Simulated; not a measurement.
Job for the program: R-revPBE/def2-TZVPP on C4H4N2 (SMILES c1cnccn1).

Input:
```yaml
crystal:
  periodic: [false, false, false]
  atoms:
    - {symbol: C, position_ang: [-1.12131801, -0.70581112, -0.07639774]}
    - {symbol: C, position_ang: [-1.13904766, 0.67846610, 0.06011799]}
    - {symbol: N, position_ang: [-0.01782551, 1.39184634, 0.13725270]}
    - {symbol: C, position_ang: [1.12131668, 0.70581420, 0.07638743]}
    - {symbol: C, position_ang: [1.13904587, -0.67846972, -0.06010758]}
    - {symbol: N, position_ang: [0.01782714, -1.39184618, -0.13725264]}
    - {symbol: H, position_ang: [-2.04485603, -1.27091959, -0.13765368]}
    - {symbol: H, position_ang: [-2.07677216, 1.22104774, 0.10807764]}
    - {symbol: H, position_ang: [2.04485663, 1.27091815, 0.13766088]}
    - {symbol: H, position_ang: [2.07677304, -1.22104591, -0.10808502]}
basis:
  gaussian:
    orbitals: def2-TZVPP
hamiltonian:
  xc: {name: revPBE}
scf: {lower_state_search: off}
```

The head of its log:

```
WARN dft: RAYON_NUM_THREADS=6 ignored (pool sized by the plan → 6); use --threads N
Functional definition: revPBE
these checks for a lower state are left out or cut short: stability, starts, cluster_reference, orbital_swaps, neighbouring_geometries, increment
integrals: 0.15 GiB planned
1266 factors; their error is unknown
mean field: 1.29 GiB planned
mean field evaluation 1: about -7183.8514 eV, gradient 6.3e1 eV
mean field evaluation 2: about -7173.0547 eV, gradient 9.2e1 eV
```

Question: Predict the final total energy.

Answer: -264.3451 hartree.
